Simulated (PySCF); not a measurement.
## Shieldings and the share of exact exchange

Molecule: `CC(C)(C)N`, C4H11N.

Molfile (atoms numbered from 1):
```
C4H11N
     RDKit          3D

 16 15  0  0  0  0  0  0  0  0999 V2000
   -0.1888    0.4946   -1.3493 C   0  0  0  0  0  0  0  0  0  0  0  0
   -0.0966   -0.0447    0.0841 C   0  0  0  0  0  0  0  0  0  0  0  0
    0.7833   -1.2930    0.1107 C   0  0  0  0  0  0  0  0  0  0  0  0
    0.4938    1.0253    1.0005 C   0  0  0  0  0  0  0  0  0  0  0  0
   -1.4030   -0.4158    0.6252 N   0  0  0  0  0  0  0  0  0  0  0  0
    0.7998    0.7676   -1.7524 H   0  0  0  0  0  0  0  0  0  0  0  0
   -0.8267    1.3929   -1.3863 H   0  0  0  0  0  0  0  0  0  0  0  0
   -0.6287   -0.2601   -2.0216 H   0  0  0  0  0  0  0  0  0  0  0  0
    0.8388   -1.6966    1.1323 H   0  0  0  0  0  0  0  0  0  0  0  0
    1.8027   -1.0707   -0.2394 H   0  0  0  0  0  0  0  0  0  0  0  0
    0.3688   -2.0785   -0.5426 H   0  0  0  0  0  0  0  0  0  0  0  0
    0.5632    0.6475    2.0310 H   0  0  0  0  0  0  0  0  0  0  0  0
   -0.1421    1.9259    1.0113 H   0  0  0  0  0  0  0  0  0  0  0  0
    1.4970    1.3287    0.6646 H   0  0  0  0  0  0  0  0  0  0  0  0
   -2.0245    0.3922    0.6069 H   0  0  0  0  0  0  0  0  0  0  0  0
   -1.8374   -1.1160    0.0247 H   0  0  0  0  0  0  0  0  0  0  0  0
  1  2  1  0
  2  3  1  0
  2  4  1  0
  2  5  1  0
  1  6  1  0
  1  7  1  0
  1  8  1  0
  3  9  1  0
  3 10  1  0
  3 11  1  0
  4 12  1  0
  4 13  1  0
  4 14  1  0
  5 15  1  0
  5 16  1  0
M  END
```

GIAO shieldings (ppm, equivalent atoms averaged) in PySCF 2.14.0 with density-fitted response routines on the PBE0-D3(BJ)/def2-SVP geometry, basis pcSseg-1, gas phase, non-relativistic:

| functional | exact exchange (%) | σ(C2) | σ(N5) |
| --- | --- | --- | --- |
| BLYP | 0 | 124.4 | 179.5 |
| BP86 | 0 | 129.9 | 184.1 |
| PBE | 0 | 130.7 | 184.3 |
| B3LYP | 20 | 130.8 | 185.4 |
| mPW1PW91 | 25 | 137.3 | 190.5 |
| BHandHLYP | 50 | 139.1 | 192.8 |
| HF | 100 | 152.0 | 204.3 |

Problem. Fit each shielding as a line in the percentage of exact exchange.

Solution. σ(C2) = 128.3 + 0.23 x (rms 2.4 ppm); σ(N5) = 182.7 + 0.22 x (rms 1.8 ppm). The functionals also differ in their semilocal parts, which the line can't hold; Hartree–Fock has no correlation at all.

Problem. What does the line predict for PBE0 (25 %), and what does the run give?

Solution. σ(C2): 134.1 predicted, 138.1 computed; σ(N5): 188.2 predicted, 191.3 computed ppm.

Timing: 8 timed runs behind this (inputs of 16 atoms) needed 5.5 to 22 s of wall time each (median 13 s), on one thread of Arm Neoverse V1 (where recorded). For example: HF/pcSseg-1 NMR shielding, 5.5 s; BHandHLYP/pcSseg-1 NMR shielding, 11 s; mPW1PW91/pcSseg-1 NMR shielding, 13 s; B3LYP/pcSseg-1 NMR shielding, 13 s; PBE/pcSseg-1 NMR shielding, 22 s; BLYP/pcSseg-1 NMR shielding, 22 s. The times give a sense of scale, and aren't a controlled comparison. Some hosts were shared, so the times are rough.
